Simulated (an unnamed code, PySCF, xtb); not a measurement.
Complex: C2H4 (SMILES C=C) (first 6 atoms) with C2H2 (SMILES C#C); geometry from B3LYP-D3(BJ)/def2-TZVP.
(charge 0, multiplicity 1):
```xyz
10

C     -0.71717    -0.18806    -0.11772
C      0.60375    -0.08715    -0.16159
H     -1.35697     0.68497    -0.16386
H     -1.21262    -1.14800    -0.03566
H      1.24347    -0.96033    -0.11735
H      1.09922     0.87263    -0.24540
C      0.06424     0.15662     3.61564
C      0.10674     0.25540     4.80831
H      0.02657     0.06916     2.55454
H      0.14461     0.34274     5.86659
```

Interaction energies are E(AB) − E(A) − E(B) at the monomers' geometry in the complex; basis-set methods are counterpoise corrected. Rows marked so take none.

Cores are frozen in the correlated methods. Rows in STO-3G carry no dispersion term and start afresh at each structure.

Run with the unnamed code; PySCF for STO-3G rows, the dispersion terms; xtb for the GFN methods. Each number belongs to the level named beside it.

```tsv
level	interaction energy (kcal/mol)
GFN-FF	-0.95
GFN2-xTB	-1.34
HF/STO-3G (no counterpoise)	-0.39
r2SCAN-D3(BJ)/def2-TZVPPD	-1.50
r2SCAN-D4/def2-TZVPPD	-1.45
PBE0-D4/def2-TZVPPD	…
wB97X-V/def2-TZVPPD	-1.47
wB97M-V/def2-TZVPPD	-1.44
SCS-MP2/aug-cc-pVTZ	…
```

**Question.** Some entries are withheld; supply them.

**Answer.** 
- PBE0-D4/def2-TZVPPD, interaction energy (kcal/mol): -1.74
- SCS-MP2/aug-cc-pVTZ, interaction energy (kcal/mol): -1.18
